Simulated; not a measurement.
Chalcopyrite AgInSe2 was calculated with r²SCAN (PAW).

Excerpt of the program's output:

```
Relaxation: its limit of steps is 80 (relax.max_steps)
Crystal: 8 atoms, lattice volume = 220.139 Å³
Basis set: ecut = 560 eV, 6627 PW (Γ), exchange–correlation on 180×180×180 points (27 copies of the dense FFT grid, shifted against one another)
Bands: 77, of which v1, the nominal top of the filled ones, is band 64 counted from 1 (63 counted from 0)
Symmetry: 8 space group operations
Space group: I-42d (ITA 122), of the structure as read, at distance tolerance 6.0e-5 Å
k-points: 59 of 512 (time reversal used)
Initial density: superposition of atomic densities (chi_scale 0.1, normalization cell, long waves kept (reshape's long-wave potential 0.00 eV rms))
Functional: x = r2scan, c = r2scan; τ floored in thin density (d = 2e-4 eV/Å³)
SCF iter   1: F=—  HF=-48349.275819 eV  |F-HF|=—  |Δ(HF+E_count)|=         —  Δρ=3.90e-2  dr2=2.86e0  dr2_τ=3.72e-2
SCF iter   2: F=—  HF=-48348.675019 eV  |F-HF|=—  |Δ(HF+E_count)|=   6.01e-1  Δρ=1.87e-2  dr2=5.46e-1  dr2_τ=1.67e-2
  ...
SCF 1 converged in 9 iterations: F = -48348.596792 eV  dr2 = 1.18e-8
Crystal: 8 atoms, lattice volume = 220.139 Å³
Basis set: ecut = 560 eV, 6611 PW (Γ), exchange–correlation on 180×180×180 points (27 copies of the dense FFT grid, shifted against one another)
Initial density: handed on by an earlier stage of this run
SCF 2 converged in 6 iterations: F = -48348.597426 eV  dr2 = 2.99e-8
Crystal: 8 atoms, lattice volume = 220.139 Å³
SCF 3 converged in 6 iterations: F = -48348.597622 eV  dr2 = 4.34e-9
Crystal: 8 atoms, lattice volume = 220.139 Å³
SCF iter   5: F=—  HF=-48348.597622 eV  |F-HF|=—  |Δ(HF+E_count)|=  4.37e-11  Δρ=1.20e-7  dr2=1.97e-11  dr2_τ=5.59e-12
SCF iter   6: F=-48348.597622 eV  HF=-48348.597622 eV  |F-HF|=7.28e-12  |Δ(HF+E_count)|=  2.91e-11  Δρ=2.25e-8  dr2=1.71e-12  dr2_τ=3.79e-14
SCF 4 converged in 6 iterations: F = -48348.597622 eV  dr2 = 1.71e-12
SCF converged after 6 iterations
Free energy (F): -48348.597622 eV
Internal energy: -48348.597622 eV  (E = F + TS)
E sigma→0 (E₀):  -48348.597622 eV
Fermi energy:    7.452068 eV
--- Forces (eV/Å), atoms counted from 1 ---
  atom   1  In     0.00000000    -0.00000000     0.00000000
  atom   2  In     0.00000000    -0.00000000     0.00000000
  atom   3  Ag     0.00000000    -0.00000000     0.00000000
  atom   4  Ag     0.00000000    -0.00000000     0.00000000
  atom   5  Se     0.00000000    -0.00033205     0.00000000
  atom   6  Se    -0.00033205    -0.00000000    -0.00000000
  atom   7  Se     0.00000000     0.00033205    -0.00000000
  atom   8  Se     0.00033205     0.00000000     0.00000000
--- Stress (GPa, compression-positive) ---
        1.079879      -0.000000      -0.000000
       -0.000000       1.079879       0.000000
       -0.000000       0.000000       1.070836
  P = ⅓ Tr σ = 1.0769 GPa (10.769 kbar)
```

### Question
Write an input file that could have produced this run (the log leaves some choices open).

### Answer
Several could match; the one computed here: 
Input:
```yaml
crystal:
  lattice:
    - [-3.0536118488, 3.0536118488, 5.902126939]
    - [3.0536118488, -3.0536118488, 5.902126939]
    - [3.0536118488, 3.0536118488, -5.902126939]
  atoms:
    - { symbol: In, position: [0.25, 0.75, 0.5] }
    - { symbol: In, position: [0.5, 0.5, 0.0] }
    - { symbol: Ag, position: [0.0, 0.0, 0.0] }
    - { symbol: Ag, position: [0.75, 0.25, 0.5] }
    - { symbol: Se, position: [0.6182137731, 0.625, 0.4932137731] }
    - { symbol: Se, position: [0.375, 0.8682137731, 0.9932137731] }
    - { symbol: Se, position: [0.1317862269, 0.125, 0.5067862269] }
    - { symbol: Se, position: [0.875, 0.3817862269, 0.0067862269] }
basis:
  ecutwfc: 560
  ecutrho_ratio: 4
  xc_grid: 3
kpoints:
  mp_grid: { grid: [8, 8, 8] }
hamiltonian:
  xc: r2scan
  dispersion: none
  pseudopotentials: { paw: { folder: ./paw }, kind: paw }
scf:
  occupations: { method: fermi_dirac, width: 0.01 }
output:
  forces: true
  stress: true
  eigenvalues: true
relax:
  f_tol: 0.004
  escape_saddle: false
  max_steps: 80
  cell: { stress_tol: 0.02, fix: [volume] }
```

The cell is one volume of an energy–volume scan, off the minimum.

The PAW data were made under PBE.

Note: the relaxation could not lower the start's symmetry, so the cell can be a saddle point above a distorted one.
